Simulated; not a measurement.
Stretching the Si1–O2 bond in SiO (multiplicity 1 held). Energies count from the point at 1.513 Å.


R- and RO- levels are restricted; in cc, def2 and unpolarised 6-31G sets they are followed outwards from rest. U- levels take the lowest unrestricted solution at each point, which mixes spins at long bonds. Active spaces are followed from rest. Curves can end on different states.

Correlated levels freeze the cores.

Codes used: unnamed code (Gaussian basis) for Hartree–Fock, density functionals and correlated methods. Each number belongs to the level named beside it.

```
level                                       energy at R = 6.053 Å (kcal/mol)
------------------------------------------  --------------------------------
R-HF/cc-pV(D+d)Z                                                      218.23
U-HF/cc-pV(D+d)Z                                                       99.09
U-MP2/cc-pV(D+d)Z                                                     177.74
R-SCS-MP2/cc-pV(D+d)Z                                                 268.03
CASSCF(10,8)/cc-pV(D+d)Z                                                 ___
SC-NEVPT2 on CASSCF(10,8)/cc-pV(D+d)Z                                 167.05
FIC-NEVPT4(SD) on CASSCF(10,8)/cc-pV(D+d)Z                            163.63
FIC-MRCISD on CASSCF(10,8)/cc-pV(D+d)Z                                166.78
FIC-MRCISD+Q on CASSCF(10,8)/cc-pV(D+d)Z                              165.35
```

Some entries are withheld; supply them.


- CASSCF(10,8)/cc-pV(D+d)Z, energy at R = 6.053 Å (kcal/mol): 173.44

Doubts at one or more of the structures used: a restricted determinant that unrestricted orbitals would lower (R-HF/cc-pV(D+d)Z, R-SCS-MP2/cc-pV(D+d)Z); a spin-contaminated determinant (U-HF/cc-pV(D+d)Z, U-MP2/cc-pV(D+d)Z).

The program is an electronic-structure code.
